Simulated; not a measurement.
**Zinc-blende ZnSe: polycrystal shear modulus by level of theory**

No measured value is used here.

```json
[
 {"level (code)": "LDA", "value (GPa)": "?", "cell (Å³/atom)": "21.57"},
 {"level (code)": "PBE", "value (GPa)": "?", "cell (Å³/atom)": "23.55"},
 {"level (code)": "PBEsol", "value (GPa)": "28.9", "cell (Å³/atom)": "22.35"},
 {"level (code)": "r²SCAN", "value (GPa)": "30.1", "cell (Å³/atom)": "22.73"},
 {"level (code)": "HSE06", "value (GPa)": "29.2", "cell (Å³/atom)": "23.16"},
 {"level (code)": "PBE0", "value (GPa)": "29.4", "cell (Å³/atom)": "23.09"}
]
```

Task: Fill in the missing entries.

Result: 
- LDA, value (GPa): 31.2
- PBE, value (GPa): 27.3

Each level is taken at its own relaxed cell. Cutoffs and k meshes differ between the levels. The program's density-functional and Hartree–Fock values are scalar-relativistic unless marked +SOC, with PAW data made under PBE.
